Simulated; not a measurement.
**Counterpoise correction, worked out**

The pair of CH4 (SMILES C, atoms 1–5) and CH2O2 (SMILES OC=O, atoms 6–10), both closed shells, in one local arrangement (a lower one may exist), relaxed at PBE0-D4/def2-TZVP:

C1  (0.019, -0.083, -1.947)
H2  (0.179, -1.119, -1.650)
H3  (0.403, 0.065, -2.956)
H4  (0.541, 0.581, -1.258)
H5  (-1.048, 0.140, -1.934)
O6  (0.540, 0.819, 1.650)
C7  (-0.335, -0.172, 1.847)
O8  (-0.410, -0.833, 2.838)
H9  (1.082, 0.887, 2.451)
H10  (-0.972, -0.286, 0.959)
(Å)

Basis: def2-TZVPPD; cores frozen in the correlated methods.

CCSD(T) total energies in eV:

| system | geometry | basis functions | energy |
| --- | --- | --- | --- |
| pair | pair | all | -6257.36430 |
| CH4 | as in the pair | all (partner as ghosts) | -1100.41611 |
| CH2O2 | as in the pair | all (partner as ghosts) | -5156.91766 |
| CH4 | as in the pair | its own | -1100.41223 |
| CH2O2 | as in the pair | its own | -5156.91138 |
| CH4 | free (PBE0-D4 minimum) | its own | -1100.41235 |
| CH2O2 | free (PBE0-D4 minimum) | its own | -5156.91091 |

Work out the interaction energy with and without the counterpoise correction, the superposition error, and the binding energy from the relaxed fragments.

Without correction: -6257.36430 − (-1100.41223) − (-5156.91138) = -0.04069 eV.
With correction (each fragment in the whole basis): -6257.36430 − (-1100.41611) − (-5156.91766) = -0.03053 eV = -0.70 kcal/mol.
The superposition error is the difference, 0.01016 eV, 25 % of the uncorrected value: each fragment borrows its partner's functions.
Deformation from the free shapes: 0.00012 eV for CH4 and -0.00047 eV for CH2O2 (a small negative value is possible, since the free shapes are minima of another method).
Binding energy from relaxed fragments: -0.03053 + 0.00012 + (-0.00047) = -0.03088 eV = -0.71 kcal/mol (electronic, without zero-point energy; negative means bound). For comparison, the corrected interaction energy by CCSD(T) at an estimated basis limit (MP2 extrapolated from triple and quadruple zeta, plus CCSD(T) − MP2 in triple zeta) is -0.035 eV; triple zeta with the correction binds less.

T1 diagnostic: at most 0.017.

For scale, one of the runs: CCSD(T)/def2-TZVPPD, 256 basis functions, launched by `dft run in.yaml --threads 4 --pin off --events-out ev --progress --plain --max-ram 9574MiB`. Hardware: 4 CPU threads of an AMD EPYC 9R45, shared host. Wall time 33 s; peak host memory 6.1 GiB.
